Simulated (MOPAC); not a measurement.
**C3H7N (1-methylethenylamine): levels of theory compared**

Wanted: a comparison of 6 runs (MNDO, PM6, PM6-ORG, PM7, RM1) of C3H7N (1-methylethenylamine). 

The results are computed with MOPAC 23.2.5.

6 further runs of the same task are left out: 6 set aside as unsound or not needed.

### 1 The system as given

The species is C3H7N (11 atoms), meant as a singlet with charge 0. SMILES: `C=C(C)N`. The shape is that of a GFN2-xTB optimisation. This is one conformer, not always the lowest.

Bond lengths: C1–C2 1.330 Å, C2–C3 1.500 Å, C2–N4 1.390 Å, C1–H5 1.076 Å, C1–H6 1.074 Å, C3–H7 1.090 Å, C3–H8 1.089 Å, C3–H9 1.085 Å, N4–H10 1.008 Å, N4–H11 1.008 Å. Some angles: C1–C2–C3 123.1°, C1–C2–N4 122.8°, C3–C2–N4 114.0°, C2–C1–H5 121.7°, C2–C1–H6 121.6°, C2–C3–H7 110.5°, C2–C3–H8 109.9°, C2–C3–H9 110.7°, C2–N4–H10 115.0°, C2–N4–H11 115.5°.

### 2 Energy and gradient at MNDO (run 1)

The input, c3h7n.mop:

```
MNDO 1SCF BONDS DISP GRADIENTS AUX(PRECISION=6) THREADS=1
C3H7N

C -0.360590 1 1.419910 1 -0.136040 1
C 0.048620 1 0.154740 1 -0.124440 1
C -0.192310 1 -0.774540 1 1.028150 1
N 0.805410 1 -0.400610 1 -1.149280 1
H -0.176360 1 2.066230 1 -0.976800 1
H -0.871250 1 1.852990 1 0.703290 1
H -0.792270 1 -1.627910 1 0.710560 1
H 0.757210 1 -1.151540 1 1.405210 1
H -0.713230 1 -0.262900 1 1.830980 1
H 0.797530 1 0.118270 1 -2.013500 1
H 0.697240 1 -1.394640 1 -1.278140 1
```

Started as:

```bash
mopac c3h7n.mop
```

c3h7n.out:

```text
MOPAC v23.2.5
MNDO CALCULATION RESULTS
[...]
           Empirical Formula: C3 H7 N  =    11 atoms
      MOLECULAR POINT GROUP   :   C1
[...]
     SCF FIELD WAS ACHIEVED
[...]
                              SUM =         10.53050 KCAL/MOL = FINAL HEAT OF FORMATION
          TOTAL ENERGY            =       -689.90242 EV
          ELECTRONIC ENERGY       =      -2290.92605 EV
          CORE-CORE REPULSION     =       1601.02363 EV
          COSMO AREA              =        104.79 SQUARE ANGSTROMS
          COSMO VOLUME            =         89.11 CUBIC ANGSTROMS
          GRADIENT NORM           =         74.88311          =       22.57811 PER ATOM
          IONIZATION POTENTIAL    =          8.837168 EV
          HOMO LUMO ENERGIES (EV) =         -8.837  1.311
          NO. OF FILLED LEVELS    =         12
          MOLECULAR WEIGHT        =         57.0950         POINT GROUP:  C1
[...]
 DIPOLE           X         Y         Z       TOTAL
 POINT-CHG.    -0.154    -0.702    -0.110     0.727
 HYBRID        -0.630    -0.156    -0.514     0.827
 SUM           -0.783    -0.859    -0.624     1.319
[...]
 * JOB ENDED NORMALLY *
[...]
```

Wall time 0.02 s (1 thread of Intel Xeon 6975P-C (Granite Rapids), shared host).

### 3 Energy and forces at PM6 (run 2)

The input, calc.mop:

```
PM6 1SCF BONDS GRADIENTS DISP AUX(PRECISION=6) THREADS=1
C3H7N, PM6

C     -0.360590 1     1.419910 1    -0.136040 1
C      0.048620 1     0.154740 1    -0.124440 1
C     -0.192310 1    -0.774540 1     1.028150 1
N      0.805410 1    -0.400610 1    -1.149280 1
H     -0.176360 1     2.066230 1    -0.976800 1
H     -0.871250 1     1.852990 1     0.703290 1
H     -0.792270 1    -1.627910 1     0.710560 1
H      0.757210 1    -1.151540 1     1.405210 1
H     -0.713230 1    -0.262900 1     1.830980 1
H      0.797530 1     0.118270 1    -2.013500 1
H      0.697240 1    -1.394640 1    -1.278140 1
```

Started as:

```bash
mopac calc.mop
```

calc.out:

```text
MOPAC v23.2.5
PM6 CALCULATION RESULTS
[...]
           Empirical Formula: C3 H7 N  =    11 atoms
      MOLECULAR POINT GROUP   :   C1
[...]
     SCF FIELD WAS ACHIEVED
[...]
                              SUM =          2.78199 KCAL/MOL = FINAL HEAT OF FORMATION
          TOTAL ENERGY            =       -642.11137 EV
          ELECTRONIC ENERGY       =      -2270.29081 EV
          CORE-CORE REPULSION     =       1628.17945 EV
          COSMO AREA              =        104.79 SQUARE ANGSTROMS
          COSMO VOLUME            =         89.11 CUBIC ANGSTROMS
          GRADIENT NORM           =         51.48932          =       15.52461 PER ATOM
          IONIZATION POTENTIAL    =          8.683404 EV
          HOMO LUMO ENERGIES (EV) =         -8.683  1.571
          NO. OF FILLED LEVELS    =         12
          MOLECULAR WEIGHT        =         57.0950         POINT GROUP:  C1
[...]
 DIPOLE           X         Y         Z       TOTAL
 POINT-CHG.    -0.172    -1.533    -0.202     1.555
 HYBRID        -0.461    -0.309    -0.470     0.727
 SUM           -0.633    -1.842    -0.671     2.060
[...]
 * JOB ENDED NORMALLY *
[...]
```

Wall time 0.02 s (1 thread of Intel Xeon 6975P-C (Granite Rapids), shared host).

### 4 Energy and forces at PM6-ORG (run 3)

The input, input.mop:

```
DISP GRADIENTS BONDS 1SCF PM6-ORG THREADS=1 AUX(PRECISION=6)
job C3H7N
C=C(C)N
C -0.360590 1 1.419910 1 -0.136040 1
C 0.048620 1 0.154740 1 -0.124440 1
C -0.192310 1 -0.774540 1 1.028150 1
N 0.805410 1 -0.400610 1 -1.149280 1
H -0.176360 1 2.066230 1 -0.976800 1
H -0.871250 1 1.852990 1 0.703290 1
H -0.792270 1 -1.627910 1 0.710560 1
H 0.757210 1 -1.151540 1 1.405210 1
H -0.713230 1 -0.262900 1 1.830980 1
H 0.797530 1 0.118270 1 -2.013500 1
H 0.697240 1 -1.394640 1 -1.278140 1
```

Started as:

```bash
mopac input.mop
```

input.out:

```text
MOPAC v23.2.5
PM6-ORG CALCULATION RESULTS
[...]
           Empirical Formula: C3 H7 N  =    11 atoms
      MOLECULAR POINT GROUP   :   C1
[...]
     SCF FIELD WAS ACHIEVED
[...]
                              SUM =          6.61488 KCAL/MOL = FINAL HEAT OF FORMATION
          TOTAL ENERGY            =       -640.14943 EV
          ELECTRONIC ENERGY       =      -2247.13903 EV
          CORE-CORE REPULSION     =       1606.98960 EV
          COSMO AREA              =        104.79 SQUARE ANGSTROMS
          COSMO VOLUME            =         89.11 CUBIC ANGSTROMS
          GRADIENT NORM           =         73.44567          =       22.14470 PER ATOM
          IONIZATION POTENTIAL    =          8.260540 EV
          HOMO LUMO ENERGIES (EV) =         -8.261  1.864
          NO. OF FILLED LEVELS    =         12
          MOLECULAR WEIGHT        =         57.0950         POINT GROUP:  C1
[...]
 DIPOLE           X         Y         Z       TOTAL
 POINT-CHG.    -0.162    -1.058    -0.185     1.086
 HYBRID        -0.466    -0.256    -0.470     0.709
 SUM           -0.627    -1.315    -0.654     1.597
[...]
 * JOB ENDED NORMALLY *
[...]
```

Run time: 0.04 s. Hardware: 1 thread of Intel Xeon 6975P-C (Granite Rapids), shared host.

Runs 4 to 5 aren't shown in full; the table further down has their settings and results.

### 5 A single-point energy at RM1 (COSMO chloroform) (run 6)

The input, mopac_ase.py:

```python
from ase.calculators.mopac import MOPAC
from ase import Atoms

mol = Atoms(
    ['C', 'C', 'C', 'N', 'H', 'H', 'H', 'H', 'H', 'H', 'H'],
    positions=[
        [-0.360590, 1.419910, -0.136040],
        [0.048620, 0.154740, -0.124440],
        [-0.192310, -0.774540, 1.028150],
        [0.805410, -0.400610, -1.149280],
        [-0.176360, 2.066230, -0.976800],
        [-0.871250, 1.852990, 0.703290],
        [-0.792270, -1.627910, 0.710560],
        [0.757210, -1.151540, 1.405210],
        [-0.713230, -0.262900, 1.830980],
        [0.797530, 0.118270, -2.013500],
        [0.697240, -1.394640, -1.278140],
    ],
)
calc = MOPAC(label="job", method="RM1", task="1SCF GRADIENTS EPS=4.71 MULLIK AUX(PRECISION=9) THREADS=1")
mol.calc = calc
epot = mol.get_potential_energy()
print("energy / eV: %.6f" % epot)
print("dipole (e A):", mol.get_dipole_moment().round(4))
```

Started as:

```bash
export ASE_MOPAC_COMMAND="mopac PREFIX.mop > /dev/null 2>&1"
python mopac_ase.py
```

Output:

```text
energy / eV: -0.058300
dipole (e A): [-0.121  -0.3494 -0.1514]
```

The calculator wrote job.mop:

```
RM1 1SCF GRADIENTS EPS=4.71 MULLIK AUX(PRECISION=9) THREADS=1 DISP RELSCF=0.0001 
Title: ASE calculation

 C  -0.36059 1 1.41991 1 -0.13604 1
 C  0.04862 1 0.15474 1 -0.12444 1
 C  -0.19231 1 -0.77454 1 1.02815 1
 N  0.80541 1 -0.40061 1 -1.14928 1
 H  -0.17636 1 2.06623 1 -0.9768 1
 H  -0.87125 1 1.85299 1 0.70329 1
 H  -0.79227 1 -1.62791 1 0.71056 1
 H  0.75721 1 -1.15154 1 1.40521 1
 H  -0.71323 1 -0.2629 1 1.83098 1
 H  0.79753 1 0.11827 1 -2.0135 1
 H  0.69724 1 -1.39464 1 -1.27814 1
```

It took 0.12 s on 1 thread of Intel Xeon 6975P-C (Granite Rapids), shared host.

### 6 The series

```tsv
run	level	task	keywords	partner	heat of formation (kcal/mol)	dipole moment (D)	HOMO energy (eV)	LUMO energy (eV)	wall time
1	MNDO	gradient	BONDS DISP	base	10.53	1.32	-8.84	1.31	0.02 s
2	PM6	gradient	BONDS DISP	base	2.78	2.06	-8.68	1.57	0.02 s
3	PM6-ORG	gradient	BONDS DISP	base	6.61	1.60	-8.26	1.86	0.04 s
4	PM7	gradient	BONDS DISP	base	2.80	2.04	-8.79	1.39	0.04 s
5	RM1	energy	MULLIK	gas phase	1.52	1.63	-8.50	1.77	0.12 s
6	RM1 (COSMO chloroform)	energy	MULLIK	base	-1.34	1.92	-8.65	1.64	0.12 s
```

### 7 Summary of results

| quantity | value |
| --- | --- |
| run 6: total energy | -25.18871 Eh |
| run 6: dipole moment | 1.92 D |
| run 6: HOMO energy | -8.65 eV |
| run 6: LUMO energy | 1.64 eV |
| run 6: HOMO–LUMO gap | 10.29 eV |
| run 6: heat of formation at this unrelaxed shape | -1.3 kcal/mol |
| run 6: largest force on an atom | 0.833 eV/Å |
| energy change from gas to solvent at fixed shape | -0.124 eV |

The solvent model (COSMO, chloroform) lowers the energy by 0.12 eV (−12.0 kJ/mol) at the same shape. It holds the electrostatic part alone, without cavity or dispersion terms. The dipole moment (its size) runs from 1.32 D (MNDO) to 2.06 D (PM6). The HOMO–LUMO gap runs from 10.12 eV (PM6-ORG) to 10.29 eV (RM1). The two ends differ in method and solvent. Force-field and semi-empirical energies have zeros of their own, so their totals don't compare. All runs together took 0.36 s, the longest 0.12 s.
